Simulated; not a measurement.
# Scan of SbH, singlet

Starting geometry (PBE0/def2-TZVP stationary point for this spin):

```xyz
2

Sb    0.0000    0.0000    0.0000
H     0.0000    0.0000    1.7130
```

From there H2 moves along the line of the two atoms named below, all else staying in place; atoms are numbered as listed. Energies are in eV, counted from the starting geometry at the same level.

Basis def2-SVP with its core potentials. Only valence electrons are correlated (noble-gas cores and the filled d shells of p-block atoms frozen). R marks a restricted (for open shells ROHF) determinant. Active spaces: valence = (6e, 5o) chosen from the atoms' valence shells. No spin–orbit coupling is included; scalar relativity enters through the core potentials alone.

The determinant fills πx and πy unequally, so it is a mixture of Σ and Δ, which weighs on every level built on one determinant. Runs in a small pair space aren't shown, since their orbitals change along the scan.

Full CI is exact within this basis and frozen core; it isn't the basis-set limit.

```csv
distance Sb1-H2 (Å),full CI,unpaired electrons (full CI),error RHF,error RMP2,error BCCD(T),error RCCSDTQ,error CASSCF (valence space),error MRCISD+Q (valence space)
1.403,1.172,2.02,-0.070,-0.041,0.004,0.000*,0.063,-0.008
1.510,0.443,2.02,-0.050,-0.030,0.002,0.000*,0.044,-0.004
1.713,0.000,2.03,0.000,0.000,0.000,0.000*,0.000,0.000
1.838,0.070,2.04,0.041,0.027,-0.001,0.000*,-0.031,0.000
2.045,0.441,2.06,0.134,0.088,-0.003,0.000*,-0.083,0.000
2.385,1.229,2.17,0.371,0.247,-0.003,0.000*,-0.156,-0.002
2.700,1.846,2.43,0.700,0.464,-0.004,0.001*,-0.199,-0.005
3.117,2.358,3.00,1.273,0.821,-0.020*,0.001*,-0.227,-0.007
3.734,2.650,3.71,2.196,1.272,-0.087*,0.002*,-0.242,-0.009
4.538,2.724,3.97,3.145,1.339,-0.184*,0.002*,-0.246,-0.009
5.695,2.734,4.01,3.885,0.579,-0.260*,0.002*,-0.246,-0.010
```

An asterisk marks runs whose energy the program itself flagged as in doubt.

Unpaired electrons are Σ n²(2−n)² over natural occupations. Errors are those of relative energies. In total energy the starting point itself misses full CI by: RHF 3.017, RMP2 0.993, BCCD(T) 0.124, RCCSDTQ 0.000, CASSCF (valence space) 2.011, MRCISD+Q (valence space) -0.027 eV.

Spread of the error over the points with a reference, to 5.695 Å (largest less smallest): RCCSDTQ 0.002, MRCISD+Q (valence space) 0.011, BCCD(T) 0.263, CASSCF (valence space) 0.308, RMP2 1.380, RHF 3.955 eV.

Going outwards, the relative energy of CASSCF (valence space) first misses by more than 0.043 eV (1 kcal/mol) at 2.045 Å.

BCCD(T) turns over: its perturbative term grows as the gap closes, and it ends 0.260 eV too low at 5.695 Å. MRCISD+Q (valence space) stays parallel to the reference within 0.011 eV over the points shown. CASSCF lacks dynamic correlation, of which the bound molecule has more, so its curve rises 0.246 eV too little out to 5.695 Å. RHF keeps both spins in the same orbitals, so it can't give open-shell fragments and ends 3.885 eV too high at 5.695 Å.

Time and hardware: 263 timed runs behind this (inputs of 2 atoms) took 0.39 to 37 s of wall time each (median 1.8 s), on one thread of Arm Neoverse V1. Among them: BCCD(T)/def2-SVP (11 runs), 0.57 to 2 s each; CCSD(T)/def2-SVP (22 runs), 0.51 to 6 s each; PBE0/def2-SVP (22 runs), 0.6 to 21 s each; PBE/def2-SVP (11 runs), 2.2 to 19 s each; CCSDT(Q)/def2-SVP (22 runs), 1.1 to 32 s each; CCSDTQ/def2-SVP (10 runs), 5.5 to 14 s each. Launch command: `dft run in.yaml --threads 1 --pin off --events-out ev --progress --plain --max-ram 2393MiB`. The times give a sense of scale, and aren't a controlled comparison. The hosts were shared, and the program was a development build.
